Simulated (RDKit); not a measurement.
**One shape, several levels: C5H5N (SMILES N=C1C=CC=C1)**

Aim: a comparison of 3 runs (MMFF94, UFF, extended Hückel) of C5H5N. The job is set up through a Python script.

Program for the calculation: RDKit 2026.09.1.

1 further run of the same task is left out (set aside as unsound or not needed).

## Step 1: Starting point

C5H5N has 11 atoms, charge 0, and is taken as a singlet. SMILES: `N=C1C=CC=C1`. The coordinates come from a GFN2-xTB relaxation.

Bond lengths: N1–C2 1.262 Å, C2–C3 1.482 Å, C3–C4 1.337 Å, C4–C5 1.470 Å, C2–C6 1.476 Å, C5–C6 1.337 Å, N1–H7 1.019 Å, C3–H8 1.074 Å, C4–H9 1.076 Å, C5–H10 1.075 Å, C6–H11 1.072 Å. Some angles: N1–C2–C3 130.9°, N1–C2–C6 123.6°, C3–C2–C6 105.6°, C2–C3–C4 107.8°, C3–C4–C5 109.3°, C4–C5–C6 109.3°, C2–C6–C5 108.0°, C2–N1–H7 115.1°, C2–C3–H8 123.9°, C4–C3–H8 128.3°.

## Step 2: A single-point energy at MMFF94 (run 1)

The input, mol.xyz:

```xyz
11

N     -0.557390    -1.583290    -1.421230
C     -0.237720    -0.671170    -0.609210
C      0.099720    -0.730830     0.832500
C      0.368410     0.513120     1.241740
C      0.222030     1.439620     0.109270
C     -0.132420     0.753120    -0.981700
H     -0.589670    -2.521790    -1.025310
H      0.113770    -1.638510     1.406940
H      0.649300     0.829280     2.230710
H      0.385610     2.499200     0.190300
H     -0.321640     1.111260    -1.974020
```

The input, run.py:

```python
import json
import numpy as np
from rdkit import Chem
from rdkit.Chem import AllChem
from rdkit.Chem import rdDetermineBonds

mol = Chem.MolFromXYZFile("mol.xyz")
rdDetermineBonds.DetermineBonds(mol, charge=0)
print("perceived SMILES:", Chem.MolToSmiles(Chem.RemoveHs(mol)))
symbols = [a.GetSymbol() for a in mol.GetAtoms()]
start = mol.GetConformer().GetPositions().copy()

props = AllChem.MMFFGetMoleculeProperties(mol, mmffVariant="MMFF94")
ff = AllChem.MMFFGetMoleculeForceField(mol, props)
e = ff.CalcEnergy()
g = np.array(ff.CalcGrad()).reshape(-1, 3)
print(f"MMFF94 energy {e:.5f} kcal/mol, gradient norm {np.linalg.norm(g):.4f} kcal/mol/angstrom")
print("atom  type  charge   gradient")
for i, a in enumerate(symbols):
    print(f"{a:<2}{i + 1:<3} {props.GetMMFFAtomType(i):4d} {props.GetMMFFPartialCharge(i):8.4f}  " + " ".join(f"{c:9.4f}" for c in g[i]))
names = ["Bond", "Angle", "StretchBend", "Oop", "Torsion", "VdW", "Ele"]
terms = []
for name in names:
    for other in names:
        getattr(props, f"SetMMFF{other}Term")(other == name)
    terms.append(AllChem.MMFFGetMoleculeForceField(mol, props).CalcEnergy())
    print(f"{name:<12} {terms[-1]:11.5f} kcal/mol")
json.dump(dict(symbols=symbols, start=start.tolist(), energy=e, gradient=g.tolist(), charges_other=[props.GetMMFFPartialCharge(i) for i in range(len(symbols))], atom_types=[str(props.GetMMFFAtomType(i)) for i in range(len(symbols))], energy_term_names=names, energy_terms=terms), open("results.json", "w"))
```

On the command line:

```sh
$ python run.py
```

The log of the run:

```text
perceived SMILES: N=C1C=CC=C1
MMFF94 energy 2.26721 kcal/mol, gradient norm 70.1383 kcal/mol/angstrom
atom  type  charge   gradient
N 1      9  -0.8500     7.0860   17.4130   20.2029
C 2      3   0.4212   -10.2422  -32.0604  -24.8628
C 3      2  -0.1356     1.4605   12.8460   -0.6186
C 4      2  -0.1500     5.1171  -14.0785   28.6682
C 5      2  -0.1500    -1.4743   25.4980  -19.8845
C 6      2  -0.1356     0.5964   -4.1901    4.3911
H 7     27   0.4000    -2.0534   -1.0160   -8.3178
H 8      5   0.1500    -0.1384    0.5389   -0.8993
H 9      5   0.1500    -0.6333    0.3279   -2.8353
H 10     5   0.1500    -0.0825   -3.0808    1.3828
H 11     5   0.1500     0.3640   -2.1977    2.7732
Bond             1.40773 kcal/mol
Angle           12.14034 kcal/mol
StretchBend     -1.16118 kcal/mol
Oop              0.00001 kcal/mol
Torsion         -0.95488 kcal/mol
VdW              0.51461 kcal/mol
Ele             -9.67941 kcal/mol
```

Run time: 0.18 s. Hardware: 1 thread of Intel Xeon Platinum 8488C (Sapphire Rapids), shared host.

## Step 3: The energy at UFF (run 2)

mol.xyz is that of step 2.

The input, ff.py:

```python
import json
import numpy as np
from rdkit import Chem
from rdkit.Chem import AllChem
from rdkit.Chem import rdDetermineBonds

m = Chem.MolFromXYZFile("mol.xyz")
rdDetermineBonds.DetermineBonds(m, charge=0)
print("perceived SMILES:", Chem.MolToSmiles(Chem.RemoveHs(m)))
symbols = [a.GetSymbol() for a in m.GetAtoms()]
start = m.GetConformer().GetPositions().copy()

ff = AllChem.UFFGetMoleculeForceField(m)
e = ff.CalcEnergy()
g = np.array(ff.CalcGrad()).reshape(-1, 3)
print(f"UFF energy {e:.5f} kcal/mol, gradient norm {np.linalg.norm(g):.4f} kcal/mol/angstrom")
json.dump(dict(symbols=symbols, start=start.tolist(), energy=e, gradient=g.tolist()), open("results.json", "w"))
```

On the command line:

```sh
$ python ff.py
```

The log of the run:

```text
perceived SMILES: N=C1C=CC=C1
UFF energy 35.37196 kcal/mol, gradient norm 126.3281 kcal/mol/angstrom
```

Wall time 0.18 s (1 thread of Intel Xeon Platinum 8488C (Sapphire Rapids), shared host).

## Step 4: The charge distribution at extended Hückel (run 3)

mol.xyz is that of step 3.

The input, job.py:

```python
# eht eht with RDKit
import json
import numpy as np
from rdkit import Chem
from rdkit.Chem import AllChem
from rdkit.Chem import rdDetermineBonds
from rdkit.Chem import rdEHTTools

molecule = Chem.MolFromXYZFile("mol.xyz")
symbols = [a.GetSymbol() for a in molecule.GetAtoms()]
start = molecule.GetConformer().GetPositions().copy()

ok, res = rdEHTTools.RunMol(molecule, keepOverlapAndHamiltonianMatrices=True)
if not ok:
    raise RuntimeError("the extended Hueckel run failed")
eps = np.array(res.GetOrbitalEnergies())
nel = res.numElectrons
homo = (nel + 1) // 2 - 1
print(f"{res.numOrbitals} orbitals, {nel} valence electrons, sum of one-electron energies {res.totalEnergy:.4f} eV")
for i in range(max(0, homo - 8), min(len(eps), homo + 4)):
    print(f"{i + 1:4d} {eps[i]:10.4f} eV", "(HOMO)" if i == homo else "(LUMO)" if i == homo + 1 else "")
q = np.array(res.GetAtomicCharges())
print("Mulliken charges:", " ".join(f"{a}{i + 1}={c:+.3f}" for i, (a, c) in enumerate(zip(symbols, q))))
op = res.GetReducedOverlapPopulationMatrix()
pairs = [(k, i, op[i * (i + 1) // 2 + k]) for i in range(len(symbols)) for k in range(i) if abs(op[i * (i + 1) // 2 + k]) > 0.1]
print("reduced overlap populations above 0.1")
for k, i, p in pairs:
    print(f"  {symbols[k]}{k + 1}-{symbols[i]}{i + 1} {p:7.3f}")
json.dump(dict(symbols=symbols, start=start.tolist(), energy=res.totalEnergy * 23.060548, homo=eps[homo], lumo=eps[homo + 1] if homo + 1 < len(eps) else None, orbital_energies=eps.round(4).tolist(), charges_mulliken=q.tolist(), bond_orders=[[k + 1, i + 1, round(p, 4)] for k, i, p in pairs], nel=nel), open("results.json", "w"))
```

On the command line:

```sh
$ python job.py
```

The log of the run:

```text
29 orbitals, 30 valence electrons, sum of one-electron energies -541.6963 eV
   7   -16.3445 eV
   8   -15.1844 eV
   9   -14.9407 eV
  10   -14.4435 eV
  11   -13.9462 eV
  12   -13.8295 eV
  13   -13.7576 eV
  14   -12.5970 eV
  15   -12.2832 eV (HOMO)
  16   -10.5545 eV (LUMO)
  17    -6.3521 eV
  18    -5.8727 eV
Mulliken charges: N1=-0.865 C2=+0.598 C3=-0.130 C4=+0.062 C5=+0.055 C6=-0.120 H7=+0.255 H8=+0.040 H9=+0.032 H10=+0.033 H11=+0.040
reduced overlap populations above 0.1
  N1-C2   1.127
  C2-C3   0.857
  C2-C4  -0.102
  C3-C4   1.267
  C2-C5  -0.103
  C3-C5  -0.111
  C4-C5   0.849
  C2-C6   0.873
  C3-C6  -0.136
  C4-C6  -0.112
  C5-C6   1.265
  N1-H7   0.712
  C3-H8   0.799
  C4-H9   0.799
  C5-H10   0.800
  C6-H11   0.800
```

Run time: 0.24 s. Hardware: 1 thread of Intel Xeon Platinum 8488C (Sapphire Rapids), shared host.

Atomic charges (e):

| atom | Mulliken |
| --- | --- |
| N1 | -0.865 |
| C2 | +0.598 |
| C3 | -0.130 |
| C4 | +0.062 |
| C5 | +0.055 |
| C6 | -0.120 |
| H7 | +0.255 |
| H8 | +0.040 |
| H9 | +0.032 |
| H10 | +0.033 |
| H11 | +0.040 |

## Step 5: Overview of the runs

| run | level | task | energy (Eh) | largest force (eV/Å) | wall time |
| --- | --- | --- | --- | --- | --- |
| 1 | MMFF94 | energy | 0.003613 | 1.815 | 0.18 s |
| 2 | UFF | energy | 0.056369 | 4.609 | 0.18 s |
| 3 | extended Hückel | properties | -19.906969 | – | 0.24 s |

## Step 6: Summary of results

```
                      quantity         value
run 3: sum of orbital energies  -19.90697 Eh
            run 3: HOMO energy     -12.28 eV
            run 3: LUMO energy     -10.55 eV
          run 3: HOMO–LUMO gap       1.73 eV
```

**Reading.** Force-field and semi-empirical energies have zeros of their own, so their totals don't compare. All runs together took 0.6 s, the longest 0.24 s.
